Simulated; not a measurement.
# Relaxing Si₃B

The calculation used an electronic-structure code, DFT PBE, scalar-relativistic, plane waves, PAW. Cutoff 420 eV, Γ-centred k mesh, Gaussian smearing, no spin polarisation in the final step.

The start puts Si₃B on the BiF3 (D0_3) structure type (Fm-3m, No. 225), with B in place of Bi, Si in place of F, at a guessed volume.

```
Si B
1.0
     0.00000    3.07989    3.07989
     3.07989    0.00000    3.07989
     3.07989    3.07989    0.00000
Si B
3 1
Direct
  0.50000 0.50000 0.50000
  0.25000 0.25000 0.25000
  0.75000 0.75000 0.75000
  0.00000 0.00000 0.00000
```

Cell and atoms relax at zero pressure; the relaxation can't lower the symmetry of the start. After a coarse first stage the cell is made exact in the group found at 0.06 Å.

Energies over the elements count from the elements' standard structures at the same level, with no empirical corrections.

(1) Describe the relaxed structure.

(2) What are its volume, energy, density and gap?

## Answers

(1) It keeps Fm-3m (No. 225). The result has the BiF3 (D0_3) structure. Conventional cell: a = 5.864 Å. Si on Wyckoff site b (1 atom of the primitive cell) is coordinated by 8 Si at 2.54 Å and 6 B at 2.93 Å; Si on Wyckoff site c (2 atoms of the primitive cell) has 4 B at 2.54 Å, 4 Si at 2.54 Å and 6 Si at 2.93 Å; B has 8 Si at 2.54 Å and 6 Si at 2.93 Å.

```xyz
4
Lattice="0.0000 2.9321 2.9321 2.9321 0.0000 2.9321 2.9321 2.9321 0.0000" Properties=species:S:1:pos:R:3 pbc="T T T"
Si    2.9321    2.9321    2.9321
Si    1.4661    1.4661    1.4661
Si    4.3982    4.3982    4.3982
B     0.0000    0.0000    0.0000
```

(2) The volume per atom is 12.60 Å³ and the density is 3.13 g/cm³. The energy over the elements is 0.97 eV/atom and the gap on the 14×14×14 mesh is 0 eV (a metal).

The final run used a 14×14×14 mesh on its 4-atom cell and 0.10 eV smearing. For metals, differences of a few meV/atom aren't resolved. A later test with randomly moved atoms lowered the energy by 598 meV/atom on a coarse mesh, so it isn't stable against such moves and is likely a saddle point held by symmetry.

Cost: 6 runs of about 11 core-minutes in all, on Intel Xeon 6975P-C (Granite Rapids) (shared hosts).